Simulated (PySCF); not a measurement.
PySCF input:

```python
from pyscf import gto, scf, mp, cc as ccmod

mol = gto.M(
    atom='''
    O    -0.00000000   -0.00000000   -0.99326010
    S     0.00000000    0.00000000    0.49663005
    ''',
    basis='cc-pvdz',
    charge=0,
    spin=2,
    symmetry='C2v',
    verbose=4,
)

mf = scf.UHF(mol)
mf.conv_tol = 1e-10
mf.max_cycle = 100
mf.kernel()
mp2 = mp.MP2(mf, frozen=6).run()
cc = ccmod.CCSD(mf, frozen=6)
cc.max_cycle = 100
cc.kernel()
et = cc.ccsd_t()
print(f'E(CCSD(T)) = {cc.e_tot + et:.9f}')
```

Problem. Predict the final energy.

Solution. -472.66203 Eh (CCSD(T)/cc-pVDZ).
